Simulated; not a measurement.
Breaking the S1–O2 bond in SO (multiplicity 3 held). Energies count from the point at 1.490 Å.


U- levels take the lowest unrestricted solution at each point, which mixes spins at long bonds. Active spaces are followed from rest. Curves can end on different states.

Cores are frozen in the correlated methods.

Run with Gaussian orbitals.

### Question
What energy at R = 5.960 Å does U-HF/cc-pV(D+d)Z give?

### Answer
227 kJ/mol

### Question
What is the computed energy at R = 5.960 Å (FIC-MRCISD+Q on CASSCF(12,8)/cc-pV(D+d)Z)?

### Answer
413 kJ/mol

### Question
Estimate the energy at R = 5.960 Å that CASSCF(12,8)/cc-pV(D+d)Z returns for this input.

### Answer
339 kJ/mol

Doubts at one or more of the structures used: a spin-contaminated determinant (U-HF/cc-pV(D+d)Z).
